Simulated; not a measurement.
C3H9NO can be A, `CC(N)CO`, or B, `CNCOC`.

Isolated molecules relaxed with PBE0-D4/def2-TZVP; ΔE leaves out vibrations. CBS: MP2 limit from def2 TZ/QZ plus the TZ coupled-cluster correction, frozen cores. DFT in def2-TZVPP. B3LYP here is the variant with VWN-RPA as its local correlation; programs differ in this. One conformer a species, not always the lowest.

(1) Which isomer does CCSD(T)/CBS put lower? Give the gap. (Estimate.)

(2) Give E(B) − E(A) in kcal/mol with B3LYP, B2PLYP, HF/def2-TZVPP, ωB97M-V, CCSD(T)/def2-TZVPP, BLYP-D4, B3LYP-D4. (Best estimate.)

(3) Does the order hold for the free energy at 298.15 K (harmonic terms from PBE0-D4)? (An estimate is asked.)

Largest T1 diagnostic: 0.010.

Answers

(1) Computed: A, by 17.2 kcal/mol.

(2) The program gave: B3LYP 13.4, B2PLYP 14.9, HF/def2-TZVPP 12.8, ωB97M-V 16.2, CCSD(T)/def2-TZVPP 16.5, BLYP-D4 13.1, B3LYP-D4 13.9. None reverses the order clearly.

(3) Computed: Yes: G(B) − G(A) = +16.2 kcal/mol, for one conformer each.

From BLYP to BHLYP (50 % exact exchange), in def2-TZVPP and without D4, E(B) − E(A) moves by +1.8 kcal/mol. In def2-TZVPP, CCSD(T) changes the Hartree–Fock value by +3.8 kcal/mol (the triples alone add +0.2 kcal/mol) and MP2 changes it by +5.1 kcal/mol.

Wall times of runs on species here (14 atoms): BLYP-D4/def2-TZVPP single point (2 runs), 1.9 to 2.4 s each; B3LYP-D4/def2-TZVPP single point (2 runs), 4.1 to 6 s each; PBE0-D4/def2-TZVP relaxation (2 runs), 26 to 33 s each; CCSD(T)/def2-TZVPP single point (2 runs), 4 to 5.1 min each. They ran on 4 threads of Arm Neoverse V2. The hosts were shared, and the program was a development build.
